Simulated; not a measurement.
Input file for the program: R-wB97M-V/def2-TZVPPD on CH3F (SMILES CF). Files ending in .json are basis or fitting sets from the Basis Set Exchange.

Input:
```yaml
crystal:
  periodic: [false, false, false]
  atoms:
    - {symbol: C, position_ang: [-0.01680679, 0.31774711, 3.50778987]}
    - {symbol: F, position_ang: [0.52163379, -0.74388604, 2.77745260]}
    - {symbol: H, position_ang: [0.80414017, 0.89192888, 3.93736109]}
    - {symbol: H, position_ang: [-0.60481034, 0.93756225, 2.83113148]}
    - {symbol: H, position_ang: [-0.64765985, -0.09133875, 4.29693803]}
basis:
  gaussian:
    orbitals: def2-TZVPPD.json
hamiltonian:
  xc: {name: wB97M-V}
scf: {lower_state_search: off}
```

The head of its log:

```
WARN dft: RAYON_NUM_THREADS=2 ignored (pool sized by the plan → 2); use --threads N
Functional definition: wB97M-V
these checks for a lower state are left out or cut short: stability, starts, cluster_reference, orbital_swaps, neighbouring_geometries, increment
integrals: 0.04 GiB planned
548 factors; their error is unknown
integrals: 0.07 GiB planned
177 factors; integrals over basis functions are off by at most 2.3e-5 eV
mean field: 0.46 GiB planned
mean field evaluation 1: about -3801.6787 eV, gradient 2.5e1 eV
mean field evaluation 2: about -3802.1639 eV, gradient 2.2e1 eV
```

Problem. Give the final energy of this run.

Solution. -139.7493 hartree.
